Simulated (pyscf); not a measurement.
Optimised with ωB97X-D3(BJ)/def2-SVP in PySCF.

Problem. For the elementary gas-phase step `[CH3][AlH][CH3]` + `[CH2]=[CH2]` -> `[CH3][CH2][Al]([CH3])[CH3]` (singlet surface; Al–H broken, Al–C, C–H formed), what barrier and reaction energy does ωB97M-D3(BJ)/def2-TZVP give, measured from the separated reactants?

Solution. ΔE‡ = 8.0 kJ/mol, ΔE = -134.6 kJ/mol. Zero-point energy shifts the barrier by +9.7 kJ/mol. It is an addition across a multiple bond or ene-type step, with an imaginary mode of 696i cm⁻¹. On the reactant side the descent ends in a bound adduct, 50.8 kJ/mol under the separated species and 49.1 kJ/mol under the saddle at ωB97X-D3(BJ)/def2-TZVP. On the product side the descent ends in a point that may be a rotor saddle (no frequency run), 13.4 kJ/mol over the lowest minimum found and 131.8 kJ/mol under the saddle at ωB97X-D3(BJ)/def2-TZVP. At the saddle there is also a short Al–C contact that neither side keeps. At ωB97X-D3(BJ)/def2-TZVP the barrier from the zero used here is -1.8 kJ/mol. This is the saddle that the search found; another between the same sides may lie lower.
